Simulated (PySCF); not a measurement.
# One shape, several levels: quartet NO2

We compute a comparison of 6 runs (UHF/3-21G, U-r2SCAN/cc-pVTZ, UB3LYP/cc-pVTZ, UBHLYP/cc-pVTZ, UCAM-B3LYP/cc-pVTZ, UM06-2X/cc-pVTZ) of quartet NO2. 

The calculation is run with PySCF 2.14.0.

3 further runs of the same task are left out: 3 set aside as unsound or not needed. Runs told in other sessions of the task aren't counted.

**1. The system as given**

NO2: 3 atoms, total charge 0, spin state quartet. SMILES of the parent species: `[O]N=O`. The shape is that of a GFN2-xTB optimisation. That shape belongs to the parent species and isn't relaxed for this state.

Bond lengths: O1–N2 1.181 Å, N2–O3 1.181 Å. Angles: O1–N2–O3 137.9°.

**2. A single-point energy at UHF/3-21G (run 1)**

The input, run.py:

```python
from pyscf import gto

mol = gto.Mole()
mol.atom = '''
O    0.201690  -1.092400  -0.004860
N   -0.247880  -0.008390  -0.136210
O    0.046180   1.100790   0.141070
'''
mol.charge = 0
mol.verbose = 4
mol.spin = 3
mol.max_memory = 1860
mol.basis = '3-21g'
mol.build()

hf = mol.UHF()
hf.conv_tol = 1e-10
hf.kernel()
if not hf.converged:
    hf = hf.newton().run(hf.mo_coeff, hf.mo_occ)

e_final = hf.e_tot
print(f'total energy: {e_final:.8f} hartree')
```

Run with:

```sh
$ OMP_NUM_THREADS=1 python run.py
```

Output:

```text
PySCF version 2.14.0

[INPUT] num. atoms = 3
[INPUT] num. electrons = 23
[INPUT] charge = 0
[INPUT] spin (= nelec alpha-beta = 2S) = 3
[INPUT] symmetry False subgroup None
[INPUT] Mole.unit = angstrom
[INPUT] Symbol           X                Y                Z      unit          X                Y                Z       unit  Magmom
[INPUT]  1 O      0.201690000000  -1.092400000000  -0.004860000000 AA    0.381138862064  -2.064336818475  -0.009184068965 Bohr   0.0
[INPUT]  2 N     -0.247880000000  -0.008390000000  -0.136210000000 AA   -0.468425311757  -0.015854802185  -0.257399595427 Bohr   0.0
[INPUT]  3 O      0.046180000000   1.100790000000   0.141070000000 AA    0.087267552432   2.080191620660   0.266583664392 Bohr   0.0

nuclear repulsion = 65.5670012668303
number of shells = 15
number of NR pGTOs = 45
number of NR cGTOs = 27
basis = 3-21g
ecp = {}

[... 20 lines left out ...]
WARN: HOMO 0.0340116943881745 >= LUMO -0.415643512972884
[... 58 lines left out ...]
converged SCF energy = -202.756017030528  <S^2> = 3.7755336  2S+1 = 4.0127465
total energy: -202.75601703 hartree
```

It took 0.91 s on 1 thread of Intel Xeon Platinum 8259CL at 2.50GHz (Skylake/Cascade Lake), shared host; peak memory 0.12 GiB.

**3. A single-point energy at U-r2SCAN/cc-pVTZ (run 2)**

The input, run.py:

```python
from pyscf import gto, dft

mol = gto.M(
    atom='O 0.201690 -1.092400 -0.004860; N -0.247880 -0.008390 -0.136210; O 0.046180 1.100790 0.141070',
    max_memory=1860,
    basis='cc-pvtz',
    verbose=3,
    spin=3,
)

calc0 = dft.UKS(mol, xc='r2scan')
calc0.grids.level = 5
calc0.conv_tol = 1e-10
calc0.kernel()
if not calc0.converged:
    calc0 = calc0.newton().run(calc0.mo_coeff, calc0.mo_occ)

e_final = calc0.e_tot
print('E = %.10f Eh' % e_final)
```

Run with:

```sh
$ OMP_NUM_THREADS=1 python run.py
```

Output:

```text
WARN: HOMO -0.0909756462113336 >= LUMO -0.383409632741213

WARN: HOMO -0.14412559622904 >= LUMO -0.254735352389011

WARN: HOMO -0.126193219706817 >= LUMO -0.280621788166171

WARN: HOMO -0.136495526499138 >= LUMO -0.274284005540451

WARN: HOMO -0.135033583575657 >= LUMO -0.271309465201783

WARN: HOMO -0.135219727498994 >= LUMO -0.27106278738747

WARN: HOMO -0.13523681493724 >= LUMO -0.271004397227758

WARN: HOMO -0.135222655330042 >= LUMO -0.270921328515316

WARN: HOMO -0.135222177729606 >= LUMO -0.270910301466133

WARN: HOMO -0.135217094348103 >= LUMO -0.270906839344249

WARN: HOMO -0.135219069325261 >= LUMO -0.270908910041697

WARN: HOMO -0.13521844644672 >= LUMO -0.270908039954957

WARN: HOMO -0.135217822776548 >= LUMO -0.270908164307075

WARN: HOMO -0.135218635540923 >= LUMO -0.270908234601091

WARN: HOMO -0.135218494073262 >= LUMO -0.270908138033635

WARN: HOMO -0.135218607027817 >= LUMO -0.270908259548209

WARN: HOMO -0.135218585836871 >= LUMO -0.270908270667331

converged SCF energy = -204.895454775328  <S^2> = 3.7622593  2S+1 = 4.0061249
E = -204.8954547753 Eh
```

Run time: 37 s. Hardware: 1 thread of Intel Xeon Platinum 8259CL at 2.50GHz (Skylake/Cascade Lake), shared host; peak memory 0.48 GiB.

Runs 3 to 5 aren't shown in full; the table further down has their settings and results.

**4. The energy at UM06-2X/cc-pVTZ (run 6)**

The input, run.py:

```python
from pyscf import gto, dft

mol = gto.M(
    atom='''
O      0.201690    -1.092400    -0.004860
N     -0.247880    -0.008390    -0.136210
O      0.046180     1.100790     0.141070
''',
    verbose=4,
    spin=3,
    max_memory=1860,
    basis='cc-pvtz',
)

myscf = dft.UKS(mol)
myscf.xc = 'm06-2x'
myscf.conv_tol = 1e-10
myscf.grids.level = 5
myscf.kernel()
if not myscf.converged:
    myscf = myscf.newton().run(myscf.mo_coeff, myscf.mo_occ)

e_tot = myscf.e_tot
print('E = %.10f Eh' % e_tot)
```

Run with:

```sh
$ OMP_NUM_THREADS=1 python run.py
```

Output:

```text
PySCF version 2.14.0

[INPUT] num. atoms = 3
[INPUT] num. electrons = 23
[INPUT] charge = 0
[INPUT] spin (= nelec alpha-beta = 2S) = 3
[INPUT] symmetry False subgroup None
[INPUT] Mole.unit = angstrom
[INPUT] Symbol           X                Y                Z      unit          X                Y                Z       unit  Magmom
[INPUT]  1 O      0.201690000000  -1.092400000000  -0.004860000000 AA    0.381138862064  -2.064336818475  -0.009184068965 Bohr   0.0
[INPUT]  2 N     -0.247880000000  -0.008390000000  -0.136210000000 AA   -0.468425311757  -0.015854802185  -0.257399595427 Bohr   0.0
[INPUT]  3 O      0.046180000000   1.100790000000   0.141070000000 AA    0.087267552432   2.080191620660   0.266583664392 Bohr   0.0

nuclear repulsion = 65.5670012668303
number of shells = 27
number of NR pGTOs = 126
number of NR cGTOs = 90
basis = cc-pvtz
ecp = {}

[... 35 lines left out ...]
WARN: HOMO -0.0543536755121767 >= LUMO -0.409930536425587
[... 54 lines left out ...]
converged SCF energy = -204.899213343844  <S^2> = 3.7632427  2S+1 = 4.0066159
E = -204.8992133438 Eh
```

Wall time 32 s (1 thread of Intel Xeon Platinum 8259CL at 2.50GHz (Skylake/Cascade Lake), shared host); peak memory 0.49 GiB.

**5. Overview of the runs**

```tsv
run	level	integration grid	energy (Eh)	dipole moment (D)	HOMO energy (eV)	LUMO energy (eV)	wall time
1	UHF/3-21G	–	-202.756017	0.22	-10.43	0.28	0.91 s
2	U-r2SCAN/cc-pVTZ	5	-204.895455	0.04	-3.68	–	37 s
3	UB3LYP/cc-pVTZ	5	-204.984414	0.04	-4.83	–	16 s
4	UBHLYP/cc-pVTZ	5	-204.887056	0.01	-7.04	-4.71	18 s
5	UCAM-B3LYP/cc-pVTZ	5	-204.918990	0.03	-6.69	-5.25	26 s
6	UM06-2X/cc-pVTZ	5	-204.899213	0.01	-6.88	-5.45	32 s
```

**6. Outcome**

| quantity | value |
| --- | --- |
| run 6: total energy | -204.89921 Eh |
| run 6: dipole moment | 0.01 D |
| run 6: HOMO energy (highest over α and β) | -6.88 eV |
| run 6: LUMO energy (lowest over α and β) | -5.45 eV |
| run 6: ⟨S²⟩ | 3.763 |

The dipole moment (its size) runs from 0.01 D (UBHLYP/cc-pVTZ) to 0.22 D (UHF/3-21G). The two ends differ in method and basis. Totals of different functionals can't be ranked against each other. All runs together took 2.2 min, the longest 37 s.
